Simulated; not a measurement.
**AlN, triplet in aug-cc-pVDZ: errors against UCCSDT(Q)**

Geometry: that of the AlN⁻, doublet, kept fixed.

```xyz
2

Al    0.0000    0.0000    0.0000
N     0.0000    0.0000    1.7720
```

Basis aug-cc-pVDZ. Only valence electrons are correlated (noble-gas cores frozen), which leaves 8 electrons in 44 orbitals. R marks a restricted (for open shells ROHF) determinant, U an unrestricted one. Active spaces: valence = (8e, 8o) chosen from the atoms' valence shells.

Full CI isn't at hand for all of this; UCCSDT(Q) serves as the reference, and is uncertain by the last step of the cluster series or more. The frozen core follows each run's orbitals, which can shift R against U totals by a few meV.

HF rows: RHF is the lowest solution found. Coupled cluster chose its determinant by a search with trial CCSD, here up to 0.47 eV above the lowest Hartree–Fock solution of its kind, and MP2 stands on that determinant too.

```
UHF ⟨S²⟩                            : 2.152
⟨S²⟩ of the determinant under UCCSD : 2.077
T1 diagnostic (RCCSD)               : 0.0819
largest doubles amplitude (RCCSD)   : 0.066
T1 diagnostic (UCCSD)               : 0.0626
```

```
                            level  E − E(UCCSDT(Q)) (kJ/mol)  share of correlation (%)  wall time
                             RHF†                      506.5                         –          –
                             RMP2                      127.3                     76.94          –
                             UMP2                      120.4                     78.21          –
                            RCCSD                       30.0                     94.57          –
                            UCCSD                       29.1                     94.74          –
                         RCCSD(T)                        8.5                     98.47       13 s
                         UCCSD(T)                        8.5                     98.46       18 s
                          BCCD(T)                        8.1                     98.53       14 s
                           RCCSDT                        2.9                     99.48          –
                           UCCSDT                        2.8                     99.49          –
                        RCCSDT(Q)                        0.2                     99.97       71 s
           CASSCF (valence space)                      353.1                     36.06          –
           NEVPT2 (valence space)                       80.6                     85.40      8.5 s
           MRCISD (valence space)                       26.4                     95.23          –
         MRCISD+Q (valence space)                        5.3                     99.03       11 s
MRCISD+Q(relaxed) (valence space)                       -1.0                    100.18       12 s
```

A dagger marks rows that describe another state than the reference (another or a broken symmetry, a higher spin or other natural occupations), so the difference holds a gap between states beside the method's error.

The correlation energy at UCCSDT(Q), counted from the determinant under the R cluster runs, is -5.724 eV. That run took 74 s on 1 thread of Arm Neoverse N1, shared host.

Run but not shown, since their state, orbitals or frozen core can't be matched to the reference's or they repeat it: UHF, CISD.

Times hold each run's SCF and search for its determinant on a shared host, so for small cases they say little of a method's own cost; they ran on 1 thread of Arm Neoverse N1.

Natural occupations of CASSCF (valence space) about the gap: 1.986 1.944 1.929 1.020 0.981 0.073 0.035 0.032; effectively unpaired electrons, Σ n²(2−n)², 2.06.
